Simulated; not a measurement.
CsCl-type TlBr, treated with Hartree–Fock (plane waves, PAW).

Numerical settings: plane-wave cutoff 520 eV, 6×6×6 k mesh, scalar-relativistic PAW data made under PBE.

Computed at the level's own relaxed cell.

**Question.** Estimate the Young modulus, elastic constant C11, Poisson ratio, elastic constant C12 and elastic constant C44 that the calculation returns.

**Answer.** 
* **Young modulus**: 9.6 GPa
* **elastic constant C11**: 28.8 GPa
* **Poisson ratio**: 0.370
* **elastic constant C12**: 4.05 GPa
* **elastic constant C44**: 0.94 GPa

Elastic constants are with the ions relaxed. The Young modulus and Poisson ratio are Voigt–Reuss–Hill averages for a polycrystal; the crystal is so anisotropic that the Voigt and Reuss shear moduli lie far apart (5.5 and 1.5 GPa).

Spin–orbit coupling is not included; it can shift volumes and moduli of such heavy elements.

Computed values are for the static lattice.

The result took about 60 core-minutes (a rough figure).

The program is a quantum-chemistry and plane-wave code.
